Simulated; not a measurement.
System: C2H3S, charge 0, doublet. C2H3S (SMILES [CH]1CS1, doublet).
B3LYP-D3(BJ)/def2-TZVP minimum from the program:
```
C
H 1 1.0842
H 1 1.0866 2 114.91
C 1 1.4523 2 119.01 3 -154.95
H 4 1.0800 1 131.27 2 133.83
S 4 1.7250 5 127.44 1 -97.29
```
Charge 0, spin multiplicity 2.

Total energies in aug-cc-pV(D+d)Z, 17 correlated electrons, 7 frozen orbitals. Open shells are spin-unrestricted; no spin-orbit coupling. Cores are frozen in correlated methods. No relativity.

```
method    program  energy (Eh)  minus CCSDT(Q) (mEh)
--------  -------  -----------  --------------------
HF        unnamed   -474.94420                459.41
MP2       unnamed   -475.34694                 56.67
CCSD      unnamed   -475.38253                 21.09
CCSD(T)   unnamed   -475.40116                  2.46
CCSDT(Q)  unnamed   -475.40361                  0.00
```

Rough core times of the program's runs on a shared machine: CCSD(T) under 20 s, CCSDT(Q) 2 h.
